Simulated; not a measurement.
Born–Oppenheimer molecular dynamics of CH4OS2 (8 atoms, charge 0, multiplicity 1). It starts from a relaxed structure.

These are results of RKS BLYP/def2-SVP, not measurements.

| Quantity | Value |
| --- | --- |
| ensemble | NVT, Langevin thermostat |
| time step | 0.25 fs |
| steps asked | 300 |
| set temperature | 700 K |
| friction | 0.02 /fs |
| seed | 101006 |

First frame:

```xyz
8
Properties=species:S:1:pos:R:3
C -0.431 1.172 -0.534
S 0.283 0.760 1.132
S 1.438 -0.940 0.802
O 0.421 -2.313 1.015
H 0.372 1.264 -1.289
H -0.943 2.148 -0.416
H -1.170 0.410 -0.844
H 0.030 -2.500 0.133
```

Task: What does the run give?

Result: All steps were run.

| Quantity | Value |
| --- | --- |
| steps done | 300 |
| time covered | 75 fs |
| mean temperature over the second half | 632 K |
| spread of the potential energy over the second half | 12.6 meV per atom |
| mean potential energy of the second half above the start | 55.0 meV per atom |

A run of 0.075 ps of so small a system gives no equilibrium averages.

Task: What happens to the structure?

Result: The same pairs are bonded in the first frame and the last. Pairs count as bonded within 1.25 times the sum of covalent radii (0.12 Å more for H–H). The details hang on the random start.

Task: How do temperature and energy run in time?

Result: 
```json
{"time (fs)": "0", "T (K)": "612", "potential energy less start (eV)": "0.000"}
{"time (fs)": "3.75", "T (K)": "386", "potential energy less start (eV)": "0.331"}
{"time (fs)": "7.5", "T (K)": "396", "potential energy less start (eV)": "0.361"}
{"time (fs)": "11.25", "T (K)": "619", "potential energy less start (eV)": "0.251"}
{"time (fs)": "15", "T (K)": "452", "potential energy less start (eV)": "0.425"}
{"time (fs)": "18.75", "T (K)": "307", "potential energy less start (eV)": "0.562"}
{"time (fs)": "22.5", "T (K)": "676", "potential energy less start (eV)": "0.253"}
{"time (fs)": "26.25", "T (K)": "612", "potential energy less start (eV)": "0.398"}
{"time (fs)": "30", "T (K)": "300", "potential energy less start (eV)": "0.755"}
{"time (fs)": "33.75", "T (K)": "650", "potential energy less start (eV)": "0.427"}
{"time (fs)": "37.5", "T (K)": "609", "potential energy less start (eV)": "0.484"}
{"time (fs)": "41.25", "T (K)": "462", "potential energy less start (eV)": "0.630"}
{"time (fs)": "45", "T (K)": "809", "potential energy less start (eV)": "0.385"}
{"time (fs)": "48.75", "T (K)": "878", "potential energy less start (eV)": "0.379"}
{"time (fs)": "52.5", "T (K)": "444", "potential energy less start (eV)": "0.553"}
{"time (fs)": "56.25", "T (K)": "578", "potential energy less start (eV)": "0.415"}
{"time (fs)": "60", "T (K)": "581", "potential energy less start (eV)": "0.379"}
{"time (fs)": "63.75", "T (K)": "503", "potential energy less start (eV)": "0.424"}
{"time (fs)": "67.5", "T (K)": "568", "potential energy less start (eV)": "0.376"}
{"time (fs)": "71.25", "T (K)": "931", "potential energy less start (eV)": "0.264"}
{"time (fs)": "75", "T (K)": "890", "potential energy less start (eV)": "0.446"}
```

Run time: 12 min on 1 thread of Arm Neoverse V1, on a shared host, peak memory 0.11 GiB.
